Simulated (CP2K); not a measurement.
# C3H6O2 (methyl acetate): GFN1-xTB

Aim: the energy change on altering one bond length of C3H6O2 (methyl acetate) at GFN1-xTB, from 2 runs. 

Program for the calculation: CP2K 2026.2.

4 further runs of the same task are left out: 3 that didn't finish, 1 set aside as unsound or not needed.

## (1) The system as given

C3H6O2 has 11 atoms, charge 0, and is taken as a singlet. SMILES: `COC(C)=O`. Geometry: relaxed at PBE0-D4/def2-TZVP. This is one conformer, not always the lowest.

Bond lengths: C1–O2 1.423 Å, O2–C3 1.341 Å, C3–C4 1.498 Å, C3–O5 1.201 Å, C1–H6 1.091 Å, C1–H7 1.091 Å, C1–H8 1.088 Å, C4–H9 1.092 Å, C4–H10 1.087 Å, C4–H11 1.092 Å. Some angles: C1–O2–C3 115.2°, O2–C3–C4 111.1°, O2–C3–O5 123.3°, C4–C3–O5 125.6°, O2–C1–H6 110.7°, O2–C1–H7 110.7°, O2–C1–H8 105.9°, C3–C4–H9 109.9°, C3–C4–H10 109.5°, C3–C4–H11 109.9°.

## (2) A single-point energy at GFN1-xTB

The input, molecule.xyz:

```xyz
11

C     -1.440600     0.996700     0.557900
O     -0.644700    -0.165700     0.353700
C      0.525400     0.044800    -0.267200
C      1.284800    -1.235300    -0.432100
O      0.892500     1.128500    -0.632400
H     -0.908700     1.724200     1.172600
H     -1.693000     1.462600    -0.395700
H     -2.340700     0.656000     1.064800
H      1.477000    -1.681300     0.545500
H      2.223600    -1.037600    -0.942800
H      0.689800    -1.949800    -1.003900
```

The input, gas.inp:

```
&GLOBAL
    PROJECT gas
    RUN_TYPE ENERGY
    PRINT_LEVEL MEDIUM
&END GLOBAL

&FORCE_EVAL
    METHOD QS
    &DFT
        &QS
            METHOD XTB
            EPS_DEFAULT 1.0E-10
            &XTB
                GFN_TYPE 1
                CHECK_ATOMIC_CHARGES F
            &END XTB
        &END QS
        &POISSON
            PERIODIC NONE
            POISSON_SOLVER ANALYTIC
        &END POISSON
        &SCF
            SCF_GUESS ATOMIC
            EPS_SCF 1.0E-06
            MAX_SCF 100
            ADDED_MOS 4
            &DIAGONALIZATION
                ALGORITHM STANDARD
            &END DIAGONALIZATION
            &MIXING
                METHOD DIRECT_P_MIXING
                ALPHA 0.4
            &END MIXING
        &END SCF
        &PRINT
            &MOMENTS
                PERIODIC F
                REFERENCE COM
                MAX_MOMENT 1
            &END MOMENTS
            &MO ON
                ENERGIES T
                OCCUPATION_NUMBERS T
                NDIGITS 6
                &EACH
                    QS_SCF 0
                &END EACH
                ADD_LAST NUMERIC
            &END MO
            &HIRSHFELD OFF
            &END HIRSHFELD
        &END PRINT
    &END DFT
    &SUBSYS
        &CELL
            ABC 16.6 15.7 14.2
            PERIODIC NONE
        &END CELL
        &TOPOLOGY
            COORD_FILE_NAME molecule.xyz
            COORD_FILE_FORMAT XYZ
            &CENTER_COORDINATES
            &END CENTER_COORDINATES
        &END TOPOLOGY
    &END SUBSYS
&END FORCE_EVAL
```

Started as:

```sh
$ OMP_NUM_THREADS=1 cp2k.psmp -i gas.inp -o gas.out
```

The program printed:

```text
CP2K| version string:                                       CP2K version 2026.2
[...]
 GLOBAL| Method name                                                        CP2K
[...]
 GLOBAL| Run type                                                         ENERGY
[...]
                             - Atoms:                                         11
[...]
                             - Spherical basis functions:                     32
[...]
 Number of electrons:                                                         30
[...]
     1 P_Mix/Diag. 0.40E+00    0.0     1.40173443       -18.6565397978 -1.87E+01
[...]
    12 DIIS/Diag.  0.68E-06    0.0     0.00000057       -18.9954895082 -1.63E-12
  *** SCF run converged in    12 steps ***
[...]
 TB_DIPOLE| Moment [Debye]         -1.16325177      -1.42937161       0.82392219
 TB_DIPOLE| Derivative [a.u.]       0.00000000       0.00000000       0.00000000
[...]
 ENERGY| Total FORCE_EVAL ( QS ) energy [hartree]            -18.995489508178132
[...]
```

It took 0.34 s on 1 thread of Arm Neoverse V1, shared host.

## (3) The distorted shape, same level

The input, molecule.xyz:

```xyz
11

C     -1.866123     0.414695     0.066136
O     -1.070223    -0.747705    -0.138064
C      0.099877    -0.537205    -0.758964
C      0.859277    -1.817305    -0.923864
O      0.466977     0.546495    -1.124164
H     -0.908700     1.724200     1.172600
H     -2.118523     0.880595    -0.887464
H     -2.766223     0.073995     0.573036
H      1.051477    -2.263305     0.053736
H      1.798077    -1.619605    -1.434564
H      0.264277    -2.531805    -1.495664
```

The input, run.inp:

```
&GLOBAL
  PROJECT_NAME run
  RUN_TYPE ENERGY
  PRINT_LEVEL MEDIUM
&END GLOBAL

&FORCE_EVAL
  METHOD QS
  &DFT
    &QS
      METHOD XTB
      EPS_DEFAULT 1.0E-10
      &XTB
        GFN_TYPE 1
        CHECK_ATOMIC_CHARGES F
      &END XTB
    &END QS
    &POISSON
      PERIODIC NONE
      POISSON_SOLVER ANALYTIC
    &END POISSON
    &SCF
      SCF_GUESS ATOMIC
      EPS_SCF 1.0E-06
      MAX_SCF 100
      ADDED_MOS 4
      &DIAGONALIZATION
        ALGORITHM STANDARD
      &END DIAGONALIZATION
      &MIXING
        METHOD DIRECT_P_MIXING
        ALPHA 0.4
      &END MIXING
    &END SCF
    &PRINT
      &MOMENTS
        PERIODIC F
        REFERENCE COM
        MAX_MOMENT 1
      &END MOMENTS
      &MO ON
        ENERGIES T
        OCCUPATION_NUMBERS T
        NDIGITS 6
        &EACH
          QS_SCF 0
        &END EACH
        ADD_LAST NUMERIC
      &END MO
      &HIRSHFELD OFF
      &END HIRSHFELD
    &END PRINT
  &END DFT
  &SUBSYS
    &CELL
      ABC 16.6 16.3 14.7
      PERIODIC NONE
    &END CELL
    &TOPOLOGY
      COORD_FILE_NAME molecule.xyz
      COORD_FILE_FORMAT XYZ
      &CENTER_COORDINATES
      &END CENTER_COORDINATES
    &END TOPOLOGY
  &END SUBSYS
&END FORCE_EVAL
```

Started as:

```sh
$ OMP_NUM_THREADS=1 cp2k.psmp run.inp > run.out
```

The program printed:

```text
CP2K| version string:                                       CP2K version 2026.2
[...]
 GLOBAL| Method name                                                        CP2K
[...]
 GLOBAL| Run type                                                         ENERGY
[...]
                             - Atoms:                                         11
[...]
                             - Spherical basis functions:                     32
[...]
 Number of electrons:                                                         30
[...]
     1 P_Mix/Diag. 0.40E+00    0.0     1.41268955       -18.5067778761 -1.85E+01
[...]
    21 DIIS/Diag.  0.73E-06    0.0     0.00000053       -18.8701175536 -4.33E-12
  *** SCF run converged in    21 steps ***
[...]
 TB_DIPOLE| Moment [Debye]         -1.04506865      -1.76419249       0.58034049
 TB_DIPOLE| Derivative [a.u.]       0.00000000       0.00000000       0.00000000
[...]
 ENERGY| Total FORCE_EVAL ( QS ) energy [hartree]            -18.870117553582570
[...]
```

Run time: 0.34 s. Hardware: 1 thread of Arm Neoverse V1, shared host.

## (4) Outcome

At GFN1-xTB:

| quantity | value |
| --- | --- |
| first shape: total energy | -18.99549 Eh |
| first shape: dipole moment (from atomic charges alone) | 2.02 D |
| first shape: HOMO energy | -12.70 eV |
| first shape: LUMO energy | -6.90 eV |
| first shape: HOMO–LUMO gap | 5.80 eV |
| first shape: dispersion energy | -7.47 kJ/mol |
| distorted shape: total energy | -18.87012 Eh |
| distorted shape: dipole moment (from atomic charges alone) | 2.13 D |
| distorted shape: HOMO energy | -12.19 eV |
| distorted shape: LUMO energy | -8.65 eV |
| distorted shape: HOMO–LUMO gap | 3.54 eV |
| distorted shape: dispersion energy | -8.13 kJ/mol |
| energy change with the C1–H6 bond stretched from 1.091 to 1.964 Å | 3.412 eV |

In words: One bond (distorted shape) is far stretched, which a spin-restricted single reference describes badly. With the C1–H6 bond stretched from 1.091 to 1.964 Å the energy rises by 3.41 eV (79 kcal/mol). The first shape isn't relaxed at this level, so the change isn't measured from a minimum. A restricted reference can't describe the breaking bond well at this length. The dipole (first shape) comes from point charges on the atoms alone, without atomic dipoles, so it is partial. The dipole (distorted shape) comes from point charges on the atoms alone, without atomic dipoles, so it is partial.
